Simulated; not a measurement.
Molecule: sum formula AlCl2F, charge 0, multiplicity 1. 
Geometry from a B3LYP-D3(BJ)/def2-TZVP optimisation:
```xyz
4

F     -0.1533     1.9825    -0.0112
Al    -0.0270     0.3494    -0.0020
Cl     1.8545    -0.5190    -0.0095
Cl    -1.7526    -0.7978     0.0169
```
Charge 0, spin multiplicity 1.


Quantity: enthalpy of formation at 298 K (from the atomisation energy, B3LYP-D3(BJ)/def2-TZVP harmonic zero-point and thermal terms from the program, and the atoms' enthalpies of formation in the G2/97 table; no spin-orbit terms, and no core term in the frozen-core levels), in eV. Correlated levels leave the core frozen unless marked. Open shells are spin-unrestricted. No spin-orbit coupling. Non-relativistic. The coupled-cluster limit lacks core correlation, which all-electron functionals hold. CBS marks a two-point X^-3 extrapolation of the correlation energy; Hartree-Fock from the larger set (for Q and 5 zeta extrapolated as (X+1)exp(-9√X)). [CCSD(T)-MP2]/basis is that difference in the basis named.

```json
[
 {"level": "HF/cc-pV(Q+d)Z", "program": "unnamed code", "enthalpy of formation at 298 K (eV)": "-4.93"},
 {"level": "SVWN5/def2-TZVPD", "program": "unnamed code", "enthalpy of formation at 298 K (eV)": "-10.06"},
 {"level": "BLYP/def2-TZVPD", "program": "unnamed code", "enthalpy of formation at 298 K (eV)": "-7.63"},
 {"level": "B3LYP/def2-TZVPD", "program": "unnamed code", "enthalpy of formation at 298 K (eV)": "-7.70"},
 {"level": "PBE0/def2-TZVPD", "program": "unnamed code", "enthalpy of formation at 298 K (eV)": "-7.96"},
 {"level": "PBE0/def2-QZVPP", "program": "unnamed code", "enthalpy of formation at 298 K (eV)": "-8.02"},
 {"level": "r2SCANh/def2-TZVPD", "program": "unnamed code", "enthalpy of formation at 298 K (eV)": "-8.26"},
 {"level": "r2SCAN0/def2-TZVPD", "program": "unnamed code", "enthalpy of formation at 298 K (eV)": "-8.04"},
 {"level": "B2GP-PLYP/def2-TZVPD", "program": "unnamed code", "enthalpy of formation at 298 K (eV)": "-8.07"},
 {"level": "MP2/cc-pV(D+d)Z", "program": "unnamed code", "enthalpy of formation at 298 K (eV)": "-7.58"},
 {"level": "MP2/aug-cc-pV(T+d)Z", "program": "unnamed code", "enthalpy of formation at 298 K (eV)": "-8.82"},
 {"level": "RI-MP2/cc-pV(T+d)Z", "program": "unnamed code", "enthalpy of formation at 298 K (eV)": "-8.66"},
 {"level": "RI-MP2/cc-pV(Q+d)Z", "program": "unnamed code", "enthalpy of formation at 298 K (eV)": "-9.07"},
 {"level": "SCS-MP2/STO-3G", "program": "unnamed code", "enthalpy of formation at 298 K (eV)": "-7.99"},
 {"level": "SCS-MP2/6-31G*", "program": "unnamed code", "enthalpy of formation at 298 K (eV)": "-7.33"},
 {"level": "CCSD/cc-pV(5+d)Z", "program": "unnamed code", "enthalpy of formation at 298 K (eV)": "-8.05"},
 {"level": "CCSD(T)/STO-3G", "program": "unnamed code", "enthalpy of formation at 298 K (eV)": "-8.08"},
 {"level": "CCSD(T)/6-31G*", "program": "unnamed code", "enthalpy of formation at 298 K (eV)": "-7.07"},
 {"level": "CCSD(T)/cc-pVTZ", "program": "unnamed code", "enthalpy of formation at 298 K (eV)": "-7.65"},
 {"level": "RI-MP2/CBS(cc-pV(T+d)Z,cc-pV(Q+d)Z)+[CCSD(T)-MP2]/cc-pV(T+d)Z", "program": "unnamed code", "enthalpy of formation at 298 K (eV)": "-8.42"},
 {"level": "CCSD(T)/CBS(cc-pV(Q+d)Z,cc-pV(5+d)Z)", "program": "unnamed code", "enthalpy of formation at 298 K (eV)": "-8.51"}
]
```
